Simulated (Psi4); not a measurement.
**C3HF3 (3,3,3-trifluoroprop-1-yne) at B3LYP/6-31G(d) (Cartesian functions)**

Aim: the vertical ionisation energy of C3HF3 (3,3,3-trifluoroprop-1-yne) at B3LYP/6-31G* (Cartesian functions), from 2 runs. 

Program for the calculation: Psi4 1.11.

## Step 1: The system as given

C3HF3 has 7 atoms, charge 0, and is taken as a singlet. As SMILES, `C#CC(F)(F)F`. Geometry: relaxed at PBE0-D4/def2-TZVP.

Bond lengths: C1–C2 1.195 Å, C2–C3 1.461 Å, C3–F4 1.335 Å, C3–F5 1.335 Å, C3–F6 1.335 Å, C1–H7 1.066 Å. Angles: C1–C2–C3 180.0°, C2–C3–F4 111.2°, C2–C3–F5 111.2°, C2–C3–F6 111.2°, F4–C3–F5 107.7°, F4–C3–F6 107.7°, F5–C3–F6 107.7°, C2–C1–H7 180.0°.

## Step 2: Energy and forces at B3LYP/6-31G(d) (Cartesian functions)

Contents of job.json:

```json
{
  "schema_name": "qcschema_input",
  "schema_version": 1,
  "molecule": {
    "schema_name": "qcschema_molecule",
    "schema_version": 2,
    "symbols": ["C", "C", "C", "F", "F", "F", "H"],
    "geometry": [2.34348716, -2.31361059, 0.10746872, 0.73672863, -0.72728, 0.03369382, -1.22732043, 1.21167349, -0.05629494, -3.45785866, 0.22174046, -0.69609952, -0.66833944, 2.99863631, -1.74712739, -1.50229447, 2.33628731, 2.1851848, 3.77561611, -3.72744699, 0.1731745],
    "molecular_charge": 0,
    "molecular_multiplicity": 1,
    "fix_symmetry": "c1",
    "fix_com": true,
    "fix_orientation": true
  },
  "driver": "gradient",
  "model": {
    "method": "b3lyp",
    "basis": "6-31G*"
  },
  "keywords": {
    "puream": false,
    "e_convergence": 1e-09,
    "d_convergence": 1e-08,
    "scf_type": "pk",
    "dft_radial_points": 99,
    "dft_spherical_points": 590,
    "scf_properties": ["MULLIKEN_CHARGES", "WIBERG_LOWDIN_INDICES", "LOWDIN_CHARGES"]
  }
}
```

On the command line:

```bash
$ psi4 --qcschema job.json -n 1 --memory 2200MB
```

stdout:

```text
[...]
  Running in c1 symmetry.
[...]
  Nuclear repulsion =  231.021486260133770
[...]
  Multiplicity = 1
[...]
  Nalpha       = 23
  Nbeta        = 23
[...]
    Number of basis functions: 92
[...]
   @RKS iter   1:  -414.17814137639971   -2.62906e-01   6.99753e-03 DIIS/ADIIS
[...]
   @RKS iter  10:  -414.35750730731803   -6.25278e-12   4.27786e-09 DIIS
[...]
  @RKS Final Energy:  -414.35750730731803
   => Energetics <=
    Nuclear Repulsion Energy =            231.0214862601337700
    One-Electron Energy =               -1030.8190707009409834
    Two-Electron Energy =                 424.2476718966989324
    DFT Exchange-Correlation Energy =     -38.8075947632097353
    Empirical Dispersion Energy =           0.0000000000000000
    VV10 Nonlocal Energy =                  0.0000000000000000
    Total Energy =                       -414.3575073073180306
[...]
 Multipole Moments:
 ------------------------------------------------------------------------------------
     Multipole            Electronic (a.u.)      Nuclear  (a.u.)        Total (a.u.)
 ------------------------------------------------------------------------------------
 L = 1.  Multiply by 2.5417464519 to convert [e a0] to [Debye]
 Dipole X            :         36.3580916          -35.7634449            0.5946467
 Dipole Y            :        -35.8942775           35.3072271           -0.5870503
 Dipole Z            :          1.6672669           -1.6399989            0.0272680
 Magnitude           :                                                    0.8360481
[...]
  Mulliken Charges: (a.u.)
   Center  Symbol    Alpha    Beta     Spin     Total
       1     C     3.24838  3.24838  0.00000 -0.49677
       2     C     2.88776  2.88776  0.00000  0.22448
       3     C     2.59232  2.59232  0.00000  0.81536
       4     F     4.62728  4.62728  0.00000 -0.25455
       5     F     4.62728  4.62728  0.00000 -0.25456
       6     F     4.62728  4.62728  0.00000 -0.25455
       7     H     0.38970  0.38970  0.00000  0.22060
   Total alpha = 23.00000, Total beta = 23.00000, Total charge = -0.00000
  Lowdin Charges: (a.u.)
[...]
  -Total Gradient:
     Atom            X                  Y                   Z
    ------   -----------------  -----------------  -----------------
       1       -0.011602961736     0.011453293099    -0.000531194812
       2        0.010066459054    -0.009937022794     0.000461511377
       3       -0.004925064938     0.004864089478    -0.000224325342
       4        0.010448949727     0.005728122688     0.003192470815
       5       -0.003562829350    -0.008224953371     0.008456677312
       6        0.000615841883    -0.004890810739    -0.011304767804
       7       -0.001040591627     0.001028051122    -0.000047766692
[...]
```

The result, in JSON:

```text
{
 "driver": "gradient",
 "model": {
  "method": "b3lyp",
  "basis": "6-31G*"
 },
 "success": true,
 "return_result": [-0.011602961735885375, 0.011453293098786288, -0.0005311948121126727, 0.010066459054024202, -0.009937022793984451, 0.00046151137704520534, -0.004925064937896996, 0.004864089477656389, -0.00022432534248981997, 0.010448949726800716, 0.00572812268790121, 0.0031924708154777437, -0.003562829350214805, -0.008224953370580379, 0.008456677312059901, 0.0006158418833198051, -0.004890810739166251, -0.011304767804278026, -0.0010405916270184723, 0.001028051122083401, -4.776669221915296e-05],
 "properties": {
  "calcinfo_nbasis": 92,
  "calcinfo_nmo": 92,
  "calcinfo_nalpha": 23,
  "calcinfo_nbeta": 23,
  "calcinfo_natom": 7,
  "nuclear_repulsion_energy": 231.02148626013377,
  "return_energy": -414.35750730731803,
  "return_gradient": [-0.011602961735885375, 0.011453293098786288, -0.0005311948121126727, 0.010066459054024202, -0.009937022793984451, 0.00046151137704520534, -0.004925064937896996, 0.004864089477656389, -0.00022432534248981997, 0.010448949726800716, 0.00572812268790121, 0.0031924708154777437, -0.003562829350214805, -0.008224953370580379, 0.008456677312059901, 0.0006158418833198051, -0.004890810739166251, -0.011304767804278026, -0.0010405916270184723, 0.001028051122083401, -4.776669221915296e-05],
  "scf_one_electron_energy": -1030.819070700941,
  "scf_two_electron_energy": 424.24767189669893,
  "scf_xc_energy": -38.807594763209735,
  "scf_dipole_moment": [0.5946467250663048, -0.5870503335668431, 0.027268019605994454],
  "scf_total_energy": -414.35750730731803,
  "scf_total_gradient": [-0.011602961735885375, 0.011453293098786288, -0.0005311948121126727, 0.010066459054024202, -0.009937022793984451, 0.00046151137704520534, -0.004925064937896996, 0.004864089477656389, -0.00022432534248981997, 0.010448949726800716, 0.00572812268790121, 0.0031924708154777437, -0.003562829350214805, -0.008224953370580379, 0.008456677312059901, 0.0006158418833198051, -0.004890810739166251, -0.011304767804278026, -0.0010405916270184723, 0.001028051122083401, -4.776669221915296e-05],
  "scf_iterations": 10
 }
}
```

It took 11 s on 1 thread of AMD EPYC 9R45 (Zen 5), shared host; peak memory 1.2 GiB.

## Step 3: The doublet cation, same level

Contents of job.in:

```
memory 2200 mb

molecule system {
  1 2
  C      1.240120    -1.224310     0.056870
  C      0.389860    -0.384860     0.017830
  C     -0.649470     0.641190    -0.029790
  F     -1.829820     0.117340    -0.368360
  F     -0.353670     1.586810    -0.924540
  F     -0.794980     1.236310     1.156350
  H      1.997970    -1.972480     0.091640
  symmetry c1
  no_reorient
  no_com
}

set reference uks
set puream false
set e_convergence 1e-09
set d_convergence 1e-08
set scf_type pk
set dft_radial_points 99
set dft_spherical_points 590
set maxiter 100

E, wfn = gradient("b3lyp/6-31G*", return_wfn=True)
oeprop(wfn, "DIPOLE", "WIBERG_LOWDIN_INDICES", "LOWDIN_CHARGES")
print_variables()
```

On the command line:

```bash
$ psi4 -i job.in -o job.out -n 1
```

job.out:

```text
[...]
  Running in c1 symmetry.
[...]
  Nuclear repulsion =  231.021486174478355
[...]
  Multiplicity = 2
[...]
  Nalpha       = 23
  Nbeta        = 22
[...]
    Number of basis functions: 92
[...]
   @UKS iter   1:  -413.64641737811763    2.68818e-01   6.45541e-03 ADIIS/DIIS
[...]
   @UKS iter  52:  -413.92853101483217   -7.95808e-13   6.06229e-09 DIIS
[...]
   @S^2 Observed:                7.516628739E-01
[...]
    Orbital Energies [Eh]
    ---------------------
    Alpha Occupied:
       1A    -24.973548     2A    -24.959003     3A    -24.958848
       4A    -10.704682     5A    -10.592472     6A    -10.588908
       7A     -1.548717     8A     -1.457751     9A     -1.449802
      10A     -1.159116    11A     -1.006172    12A     -0.877100
      13A     -0.850521    14A     -0.823893    15A     -0.818382
      16A     -0.700187    17A     -0.690402    18A     -0.678031
      19A     -0.663086    20A     -0.660234    21A     -0.645352
      22A     -0.631067    23A     -0.624109
    Alpha Virtual:
      24A     -0.322363    25A     -0.297029    26A     -0.152601
[...]
  @UKS Final Energy:  -413.92853101483217
   => Energetics <=
    Nuclear Repulsion Energy =            231.0214861744783548
    One-Electron Energy =               -1018.9515301390947570
    Two-Electron Energy =                 412.4978861986367065
    DFT Exchange-Correlation Energy =     -38.4963732488524997
    Empirical Dispersion Energy =           0.0000000000000000
    VV10 Nonlocal Energy =                  0.0000000000000000
    Total Energy =                       -413.9285310148321742
  UHF NO Occupations:
  HONO-2 :   21  A 1.9997822
  HONO-1 :   22  A 1.9996597
[...]
  -Total Gradient:
     Atom            X                  Y                   Z
    ------   -----------------  -----------------  -----------------
       1       -0.070219977900     0.069251716967    -0.003429401677
       2        0.066947080128    -0.067480500333    -0.000732078375
       3        0.048185968567    -0.044533800286     0.010559582358
       4       -0.010480637374     0.011283410971    -0.000329633776
       5       -0.011244428569     0.010465973417    -0.000070748712
       6       -0.014163414436     0.012128173136    -0.005571017647
       7       -0.009024595580     0.008905722475    -0.000423721909
[...]
 Multipole Moments:
 ------------------------------------------------------------------------------------
     Multipole            Electronic (a.u.)      Nuclear  (a.u.)        Total (a.u.)
 ------------------------------------------------------------------------------------
 L = 1.  Multiply by 2.5417464519 to convert [e a0] to [Debye]
 Dipole X            :         37.2877171          -35.7634449            1.5242722
 Dipole Y            :        -36.7967846           35.3072272           -1.4895575
 Dipole Z            :          1.7517929           -1.6399988            0.1117941
 Magnitude           :                                                    2.1341708
[...]
```

Wall time 56 s (1 thread of AMD EPYC 9R45 (Zen 5), shared host); peak memory 1.2 GiB.

## Step 4: Outcome

At B3LYP/6-31G* (Cartesian functions):

```
                                          quantity          value
                       singlet C3HF3: total energy  -414.35751 Eh
                      singlet C3HF3: dipole moment         2.13 D
                        singlet C3HF3: HOMO energy       -8.60 eV
                        singlet C3HF3: LUMO energy        0.14 eV
                      singlet C3HF3: HOMO–LUMO gap        8.74 eV
           singlet C3HF3: largest force on an atom     0.839 eV/Å
                      doublet cation: total energy  -413.92853 Eh
doublet cation: HOMO energy (highest over α and β)      -16.93 eV
 doublet cation: LUMO energy (lowest over α and β)      -14.68 eV
                              doublet cation: ⟨S²⟩          0.752
          doublet cation: largest force on an atom     5.075 eV/Å
vertical ionisation energy (to the doublet cation)      11.673 eV
```

The vertical ionisation energy comes to 11.67 eV (269 kcal/mol). The largest force (singlet C3HF3) is 0.84 eV/Å: the shape isn't a stationary point for this species at this level. −ε(HOMO) before ionisation, 8.60 eV, is 3.08 eV below this ionisation energy. Mulliken charges (singlet C3HF3) run from -0.50 on C1 to +0.82 on C3. With no_com the log's rotational constants are taken about the origin, not the centre of mass, so they aren't the molecule's.
